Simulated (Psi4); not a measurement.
Pair of molecules, SMILES C with SMILES CC (the first has 5 atoms); geometry from B3LYP-D3(BJ)/def2-TZVP, rigid monomers moved along the line of their centres of mass till C1···H9 is 2.77 Å.
(charge 0, multiplicity 1):
```xyz
13

C     -0.0275     0.0229     0.1292
H     -0.9849    -0.4955     0.0926
H      0.2673     0.3115    -0.8789
H     -0.1193     0.9120     0.7509
H      0.7267    -0.6383     0.5538
C     -0.3997    -0.6525     3.6268
C      0.4269     0.6298     3.6007
H      0.1972    -1.5024     3.9644
H     -0.7868    -0.8943     2.6354
H     -1.2532    -0.5607     4.3017
H      0.8128     0.8741     4.5926
H     -0.1694     1.4793     3.2610
H      1.2812     0.5379     2.9273
```

Method: SAPT0/jun-cc-pV(D+d)Z (Psi4).

Task: Which attractive term is largest, and how does the interaction split up?

Result: electrostatics -3.5, exchange 11.7, induction -0.8, dispersion -6.8, total 0.6 kJ/mol; the largest attraction is dispersion.
